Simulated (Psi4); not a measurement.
# SiNH4F (SMILES N[SiH2]F): MN15/def2-TZVPD (density fitting, sweep point 4)

Aim: the vertical singlet–triplet gap of SiNH4F at MN15/def2-TZVPD (density fitting, sweep point 4), from 2 runs. 

The results are computed with Psi4 1.11.

### Step 1. The structure to begin with

SiNH4F has 7 atoms, charge 0, and is taken as a singlet. SMILES: `N[SiH2]F`. Geometry: relaxed at PBE0-D4/def2-TZVP. This is one conformer, not always the lowest.

Bond lengths: N1–Si2 1.696 Å, Si2–F3 1.605 Å, N1–H4 1.006 Å, N1–H5 1.006 Å, Si2–H6 1.479 Å, Si2–H7 1.479 Å. Angles: N1–Si2–F3 114.6°, N1–Si2–H6 108.3°, N1–Si2–H7 108.3°, F3–Si2–H6 105.8°, F3–Si2–H7 105.8°, Si2–N1–H4 122.0°, Si2–N1–H5 122.0°, H6–Si2–H7 114.0°, H4–N1–H5 111.8°.

### Step 2. A single-point energy at MN15/def2-TZVPD (density fitting, sweep point 4)

calc.in reads:

```
memory 1.6 GB

molecule molecule1 {
  0 1
  N     -0.761500     0.339000    -0.625200
  Si     0.531100    -0.115700     0.373400
  F      0.515100    -1.653900     0.829800
  H     -0.786600     0.105100    -1.603600
  H     -1.682200     0.513500    -0.258400
  H      0.455900     0.676200     1.620700
  H      1.789400     0.068000    -0.382300
  units angstrom
  symmetry c1
}

set puream true
set scf_type df
set dft_radial_points 99
set dft_spherical_points 590

energy('mn15/def2-TZVPD')
print_variables()
```

Started as:

```console
$ psi4 -i calc.in -o calc.out -n 1
```

calc.out:

```text
[...]
  Running in c1 symmetry.
[...]
  Nuclear repulsion =  118.587946664010346
[...]
  Multiplicity = 1
[...]
  Nalpha       = 17
  Nbeta        = 17
[...]
    Number of basis functions: 156
[...]
   @DF-RKS iter   1:  -446.14263038209043   -3.26791e-01   5.58605e-03 ADIIS/DIIS
[...]
   @DF-RKS iter   8:  -446.41732614113198   -9.50752e-08   3.04034e-07 DIIS
[...]
    Orbital Energies [Eh]
    ---------------------
    Doubly Occupied:
       1A    -65.287227     2A    -24.263088     3A    -14.091140
       4A     -5.179478     5A     -3.703297     6A     -3.701168
       7A     -3.700730     8A     -1.211000     9A     -0.908608
      10A     -0.600710    11A     -0.552546    12A     -0.515862
      13A     -0.496608    14A     -0.492988    15A     -0.419665
      16A     -0.371447    17A     -0.335284
[...]
  @DF-RKS Final Energy:  -446.41732614113198
   => Energetics <=
    Nuclear Repulsion Energy =            118.5879466640103459
    One-Electron Energy =                -853.6971183016692066
    Two-Electron Energy =                 311.3942752563426097
    DFT Exchange-Correlation Energy =     -22.7024297598157290
    Empirical Dispersion Energy =           0.0000000000000000
    VV10 Nonlocal Energy =                  0.0000000000000000
    Total Energy =                       -446.4173261411319800
[...]
 Multipole Moments:
 ------------------------------------------------------------------------------------
     Multipole            Electronic (a.u.)      Nuclear  (a.u.)        Total (a.u.)
 ------------------------------------------------------------------------------------
 L = 1.  Multiply by 2.5417464519 to convert [e a0] to [Debye]
 Dipole X            :          0.7965626           -1.2795139           -0.4829513
 Dipole Y            :         -3.6751996            4.0745897            0.3993901
 Dipole Z            :          1.6459203           -2.0888265           -0.4429062
 Magnitude           :                                                    0.7674114
[...]
```

Wall time 27 s (1 thread of AMD EPYC 9R45 (Zen 5), shared host); peak memory 1.2 GiB.

### Step 3. The triplet

fh4nsi.dat reads:

```
memory 1.6 GB

molecule mol {
  0 3
  N     -0.761500     0.339000    -0.625200
  Si     0.531100    -0.115700     0.373400
  F      0.515100    -1.653900     0.829800
  H     -0.786600     0.105100    -1.603600
  H     -1.682200     0.513500    -0.258400
  H      0.455900     0.676200     1.620700
  H      1.789400     0.068000    -0.382300
  symmetry c1
}

set basis def2-TZVPD
set reference uks
set puream true
set scf_type df
set dft_radial_points 99
set dft_spherical_points 590
set maxiter 150

result, w = energy("mn15", return_wfn=True)
```

Started as:

```console
$ psi4 -n 1 fh4nsi.dat fh4nsi.out
```

fh4nsi.out:

```text
[...]
  Running in c1 symmetry.
[...]
  Nuclear repulsion =  118.587946664010346
[...]
  Multiplicity = 3
[...]
  Nalpha       = 18
  Nbeta        = 16
[...]
    Number of basis functions: 156
[...]
   @DF-UKS iter   1:  -445.77212222013037    4.37172e-02   5.96007e-03 DIIS/ADIIS
[...]
   @DF-UKS iter  14:  -446.16979137389785   -1.35276e-07   4.31391e-07 DIIS
[...]
   @S^2 Observed:                2.002526807E+00
[...]
    Orbital Energies [Eh]
    ---------------------
    Alpha Occupied:
       1A    -65.332925     2A    -24.298542     3A    -14.256323
       4A     -5.226606     5A     -3.750966     6A     -3.749068
       7A     -3.746029     8A     -1.244487     9A     -1.065921
      10A     -0.685864    11A     -0.680833    12A     -0.585692
      13A     -0.547234    14A     -0.525369    15A     -0.499876
      16A     -0.468358    17A     -0.401559    18A     -0.109955
    Alpha Virtual:
      19A      0.007404    20A      0.028633    21A      0.040091
      22A      0.050161    23A      0.051946    24A      0.088347
      25A      0.102126    26A      0.104877    27A      0.129961
[...]
  @DF-UKS Final Energy:  -446.16979137389785
   => Energetics <=
    Nuclear Repulsion Energy =            118.5879466640103459
    One-Electron Energy =                -851.3482533888934540
    Two-Electron Energy =                 309.2066077076399893
    DFT Exchange-Correlation Energy =     -22.6160923566547289
    Empirical Dispersion Energy =           0.0000000000000000
    VV10 Nonlocal Energy =                  0.0000000000000000
    Total Energy =                       -446.1697913738978514
[...]
 Multipole Moments:
 ------------------------------------------------------------------------------------
     Multipole            Electronic (a.u.)      Nuclear  (a.u.)        Total (a.u.)
 ------------------------------------------------------------------------------------
 L = 1.  Multiply by 2.5417464519 to convert [e a0] to [Debye]
 Dipole X            :          1.3696096           -1.2795139            0.0900957
 Dipole Y            :         -3.4852156            4.0745897            0.5893741
 Dipole Z            :          1.9697589           -2.0888265           -0.1190676
 Magnitude           :                                                    0.6079935
[...]
```

Wall time 79 s (1 thread of AMD EPYC 9R45 (Zen 5), shared host); peak memory 1.2 GiB.

### Step 4. Summary of results

Level: MN15/def2-TZVPD (density fitting, sweep point 4).

```
                                        quantity          value
                           singlet: total energy  -446.41733 Eh
                          singlet: dipole moment         1.95 D
                            singlet: HOMO energy       -9.12 eV
                            singlet: LUMO energy        0.91 eV
                          singlet: HOMO–LUMO gap       10.04 eV
                           triplet: total energy  -446.16979 Eh
                          triplet: dipole moment         1.55 D
     triplet: HOMO energy (highest over α and β)       -2.99 eV
                                   triplet: ⟨S²⟩          2.003
vertical energy of the triplet above the singlet       6.736 eV
```

What this shows: At this shape the triplet lies 6.74 eV (155 kcal/mol) above the singlet.
